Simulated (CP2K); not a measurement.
# N2H (dinitrogen monohydride) at U-r2SCAN/TZV2P-MOLOPT-SCAN-GTH (core potential)

Aim: the vertical doublet–quartet gap of N2H (dinitrogen monohydride) at U-r2SCAN/TZV2P-MOLOPT-SCAN-GTH (core potential), from 2 runs. 

Program for the calculation: CP2K 2026.2.

### Step 1. The structure to begin with

N2H: 3 atoms, total charge 0, spin state doublet. As SMILES, `[N]=N`. The shape is that of a PBE0-D4/def2-TZVP optimisation.

Bond lengths: N1–N2 1.165 Å, N2–H3 1.057 Å. Angles: N1–N2–H3 117.5°.

### Step 2. The energy at U-r2SCAN/TZV2P-MOLOPT-SCAN-GTH (core potential)

Input file molecule.inp:

```
&GLOBAL
   PROJECT_NAME molecule
   RUN_TYPE ENERGY
   PRINT_LEVEL MEDIUM
&END

&FORCE_EVAL
   METHOD Quickstep
   &DFT
      BASIS_SET_FILE_NAME BASIS_MOLOPT_UZH
      POTENTIAL_FILE_NAME POTENTIAL_UZH
      MULTIPLICITY 2
      UNRESTRICTED_KOHN_SHAM T
      &QS
         METHOD GPW
         EPS_DEFAULT 1.0E-10
      &END
      &MGRID
         CUTOFF 550
         REL_CUTOFF 50
         NGRIDS 4
      &END
      &POISSON
         PERIODIC NONE
         POISSON_SOLVER MULTIPOLE
      &END
      &SCF
         SCF_GUESS ATOMIC
         EPS_SCF 1.0E-06
         MAX_SCF 50
         &OT
            MINIMIZER CG
            PRECONDITIONER FULL_ALL
         &END
         &OUTER_SCF
            EPS_SCF 1.0E-06
            MAX_SCF 10
         &END
      &END
      &XC
         &XC_FUNCTIONAL
            &MGGA_X_R2SCAN
            &END
            &MGGA_C_R2SCAN
            &END
         &END
      &END
      &PRINT
         &MOMENTS
            PERIODIC F
            REFERENCE COM
            MAX_MOMENT 1
         &END
         &MO_CUBES
            NLUMO 3
            NHOMO -1
            WRITE_CUBE F
         &END
         &HIRSHFELD OFF
         &END
      &END
   &END
   &SUBSYS
      &CELL
         ABC 8.2 8.4 7.5
         PERIODIC NONE
      &END
      &COORD
         N      0.710530    -0.606720     0.326180
         N     -0.268660    -0.217710    -0.170100
         H     -0.441870     0.824430    -0.156080
      &END
      &TOPOLOGY
         &CENTER_COORDINATES
         &END
      &END
      &KIND N
         BASIS_SET TZV2P-MOLOPT-SCAN-GTH-q5
         POTENTIAL GTH-SCAN-q5
      &END
      &KIND H
         BASIS_SET TZV2P-MOLOPT-SCAN-GTH-q1
         POTENTIAL GTH-SCAN-q1
      &END
   &END
&END
```

Launch:

```sh
OMP_NUM_THREADS=1 cp2k.psmp -i molecule.inp -o molecule.out
```

Output:

```text
CP2K| version string:                                       CP2K version 2026.2
[...]
 GLOBAL| Method name                                                        CP2K
[...]
 GLOBAL| Run type                                                         ENERGY
[...]
 DFT| Spin unrestricted (spin-polarized) Kohn-Sham calculation               UKS
 DFT| Multiplicity                                                             2
[...]
 DFT| Charge                                                                   0
[...]
 FUNCTIONAL| MGGA_X_R2SCAN:
[...]
 FUNCTIONAL| MGGA_C_R2SCAN:
[...]
 QS| Method:                                                                 GPW
[...]
 QS| Density cutoff [a.u.]:                                                275.0
[...]
 QS| Relative density cutoff [a.u.]:                                        25.0
[...]
                             - Atoms:                                          3
[...]
                             - Spherical basis functions:                     72
[...]
 Number of electrons:                                                          6
[...]
     1 OT CG       0.15E+00    2.1     0.09862980       -18.8941970899 -1.89E+01
[...]
    29 OT CG       0.15E+00    2.4     0.00000069       -20.3903872698 -1.19E-10
  *** SCF run converged in    29 steps ***
[...]
  Overlap energy of the core charge distribution:               0.00000055070833
  Self energy of the core charge distribution:                -50.93673151870367
  Core Hamiltonian energy:                                     14.82632021718133
  Hartree energy:                                              21.00342581816610
  Exchange-correlation energy:                                 -5.28340233710472
  Total energy:                                               -20.39038726975261
[...]
                     Mulliken Population Analysis
 #  Atom  Element  Kind  Atomic population (alpha,beta) Net charge  Spin moment
       1     N        1         2.907653     2.132933    -0.040586     0.774719
       2     N        1         2.512307     2.481431     0.006262     0.030876
       3     H        2         0.580041     0.385636     0.034324     0.194405
 # Total charge and spin        6.000000     5.000000     0.000000     1.000000
[...]
  Dipole moment [Debye]
    X= -0.7472467E+00 Y=  0.1688707E+01 Z= -0.2334778E+00  Total=      1.8613494
[...]
 WARNING : did not converge in ot_eigensolver
 number of iterations          299  exceeded maximum
 current gradient / target gradient   7.7375508831992331E-004  /    1.0000000000000001E-005
[...]
 WARNING : did not converge in ot_eigensolver
 number of iterations          299  exceeded maximum
 current gradient / target gradient   1.8080660380074908E-004  /    1.0000000000000001E-005
[...]
 HOMO - LUMO gap [eV] :    7.560817
 ENERGY| Total FORCE_EVAL ( QS ) energy [hartree]            -20.390387269752612
[...]
```

Wall time 1.8 min (1 thread of Arm Neoverse V2, shared host); peak memory 0.94 GiB.

### Step 3. The quartet, same level

Input file molecule.xyz:

```xyz
3

N      0.710530    -0.606720     0.326180
N     -0.268660    -0.217710    -0.170100
H     -0.441870     0.824430    -0.156080
```

Input file molecule.inp:

```
&GLOBAL
 PROJECT molecule
 RUN_TYPE ENERGY
 PRINT_LEVEL MEDIUM
&END GLOBAL

&FORCE_EVAL
 METHOD Quickstep
 &DFT
  BASIS_SET_FILE_NAME BASIS_MOLOPT_UZH
  POTENTIAL_FILE_NAME POTENTIAL_UZH
  MULTIPLICITY 4
  UKS T
  &QS
   METHOD GPW
   EPS_DEFAULT 1.0E-10
  &END QS
  &MGRID
   CUTOFF 550
   REL_CUTOFF 50
   NGRIDS 4
  &END MGRID
  &POISSON
   PERIODIC NONE
   POISSON_SOLVER MULTIPOLE
  &END POISSON
  ! self-consistent field
  &SCF
   SCF_GUESS ATOMIC
   EPS_SCF 1.0E-06
   MAX_SCF 50
   &OT
    MINIMIZER DIIS
    PRECONDITIONER FULL_ALL
   &END OT
   &OUTER_SCF
    EPS_SCF 1.0E-06
    MAX_SCF 8
   &END OUTER_SCF
  &END SCF
  &XC
   &XC_FUNCTIONAL
    &MGGA_X_R2SCAN
    &END MGGA_X_R2SCAN
    &MGGA_C_R2SCAN
    &END MGGA_C_R2SCAN
   &END XC_FUNCTIONAL
  &END XC
  &PRINT
   &MOMENTS
    PERIODIC F
    REFERENCE COM
    MAX_MOMENT 1
   &END MOMENTS
   &MO_CUBES
    NLUMO 5
    NHOMO -1
    WRITE_CUBE F
   &END MO_CUBES
   &HIRSHFELD OFF
   &END HIRSHFELD
  &END PRINT
 &END DFT
 ! atoms, cell and kinds
 &SUBSYS
  &CELL
   ABC 8.2 8.4 7.5
   PERIODIC NONE
  &END CELL
  &TOPOLOGY
   COORD_FILE_NAME molecule.xyz
   COORD_FILE_FORMAT XYZ
   &CENTER_COORDINATES
   &END CENTER_COORDINATES
  &END TOPOLOGY
  &KIND N
   BASIS_SET TZV2P-MOLOPT-SCAN-GTH-q5
   POTENTIAL GTH-SCAN-q5
  &END KIND
  &KIND H
   BASIS_SET TZV2P-MOLOPT-SCAN-GTH-q1
   POTENTIAL GTH-SCAN-q1
  &END KIND
 &END SUBSYS
&END FORCE_EVAL
```

Launch:

```sh
OMP_NUM_THREADS=1 cp2k.psmp molecule.inp > molecule.out
```

Output:

```text
CP2K| version string:                                       CP2K version 2026.2
[...]
 GLOBAL| Method name                                                        CP2K
[...]
 GLOBAL| Run type                                                         ENERGY
[...]
 DFT| Spin unrestricted (spin-polarized) Kohn-Sham calculation               UKS
 DFT| Multiplicity                                                             4
[...]
 DFT| Charge                                                                   0
[...]
 FUNCTIONAL| MGGA_X_R2SCAN:
[...]
 FUNCTIONAL| MGGA_C_R2SCAN:
[...]
 QS| Method:                                                                 GPW
[...]
 QS| Density cutoff [a.u.]:                                                275.0
[...]
 QS| Relative density cutoff [a.u.]:                                        25.0
[...]
                             - Atoms:                                          3
[...]
                             - Spherical basis functions:                     72
[...]
 Number of electrons:                                                          7
[...]
     1 OT DIIS     0.15E+00    2.1     0.08802129       -18.9665265904 -1.90E+01
[...]
    28 OT DIIS     0.15E+00    2.3     0.00000080       -20.1790817259 -3.18E-10
  *** SCF run converged in    28 steps ***
[...]
  Overlap energy of the core charge distribution:               0.00000055070833
  Self energy of the core charge distribution:                -50.93673151870367
  Core Hamiltonian energy:                                     15.25865752586119
  Hartree energy:                                              20.86994110279293
  Exchange-correlation energy:                                 -5.37094938658410
  Total energy:                                               -20.17908172592530
[...]
                     Mulliken Population Analysis
 #  Atom  Element  Kind  Atomic population (alpha,beta) Net charge  Spin moment
       1     N        1         3.462530     1.581379    -0.043910     1.881151
       2     N        1         3.001794     2.018072    -0.019867     0.983722
       3     H        2         0.535675     0.400549     0.063776     0.135127
 # Total charge and spin        7.000000     4.000000    -0.000000     3.000000
[...]
  Dipole moment [Debye]
    X= -0.7735083E+00 Y=  0.8395330E+00 Z= -0.3460262E+00  Total=      1.1928390
[...]
 WARNING : did not converge in ot_eigensolver
 number of iterations          299  exceeded maximum
 current gradient / target gradient   1.3808681619243515E-003  /    1.0000000000000001E-005
[...]
 WARNING : did not converge in ot_eigensolver
 number of iterations          299  exceeded maximum
 current gradient / target gradient   6.7365943288940321E-004  /    1.0000000000000001E-005
[...]
 HOMO - LUMO gap [eV] :    1.878055
 ENERGY| Total FORCE_EVAL ( QS ) energy [hartree]            -20.179081725925304
[...]
```

It took 7.2 min on 1 thread of Arm Neoverse V2, shared host; peak memory 0.94 GiB.

### Step 4. What came out

Level: U-r2SCAN/TZV2P-MOLOPT-SCAN-GTH (core potential).

| quantity | value |
| --- | --- |
| doublet: total energy | -20.39039 Eh |
| doublet: dipole moment | 1.86 D |
| doublet: HOMO energy (highest over α and β) | -5.18 eV |
| doublet: LUMO energy (lowest over α and β) | -2.29 eV |
| doublet: ⟨S²⟩ | 0.757 |
| quartet: total energy | -20.17908 Eh |
| quartet: dipole moment | 1.19 D |
| quartet: HOMO energy (highest over α and β) | -3.64 eV |
| quartet: ⟨S²⟩ | 3.762 |
| vertical energy of the quartet above the doublet | 5.750 eV |

What this shows: At this shape the quartet lies 5.75 eV (133 kcal/mol) above the doublet.
